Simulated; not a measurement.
# How the interlayer binding energy of 1T (CdI2-type) TiS2 moves with the method

No measured value is used here.

```json
[
 {"level (code)": "LDA", "value (meV/Å²)": "19.8", "cell (Å³/atom)": "17.25"},
 {"level (code)": "PBE", "value (meV/Å²)": "___", "cell (Å³/atom)": "22.16"},
 {"level (code)": "PBEsol", "value (meV/Å²)": "___", "cell (Å³/atom)": "18.25"},
 {"level (code)": "PBE-D3(BJ)", "value (meV/Å²)": "33.6", "cell (Å³/atom)": "17.98"},
 {"level (code)": "PBE-D4", "value (meV/Å²)": "23.1", "cell (Å³/atom)": "18.53"},
 {"level (code)": "rVV10", "value (meV/Å²)": "___", "cell (Å³/atom)": "19.52"},
 {"level (code)": "HSE06-D3(BJ)", "value (meV/Å²)": "43.8", "cell (Å³/atom)": "17.86"},
 {"level (code)": "PBE0-D3(BJ)", "value (meV/Å²)": "36.1", "cell (Å³/atom)": "17.98"},
 {"level (code)": "PBE0-D4", "value (meV/Å²)": "22.5", "cell (Å³/atom)": "18.72"}
]
```

Question: Complete the blanks.

Answer: 
- PBE, value (meV/Å²): 0.9
- PBEsol, value (meV/Å²): 6.6
- rVV10, value (meV/Å²): 26.7

LDA: LDA has no dispersion term either, though it tends to give short spacings of layers, chains or molecules. PBE, PBEsol: the cell comes from a level without a dispersion term, which matters for the spacing of layers, chains or molecules. HSE06-D3(BJ), PBE0-D3(BJ), PBE0-D4: TiS2 is a semimetal under PBE and tends to a small gap with exact exchange, so these values can be sensitive to the k mesh. Values are at the level's own relaxed cell; PBE0-D3(BJ) at the PBE-D3(BJ) cell. The program's density-functional and Hartree–Fock values are scalar-relativistic unless marked +SOC, with PAW data made under PBE.
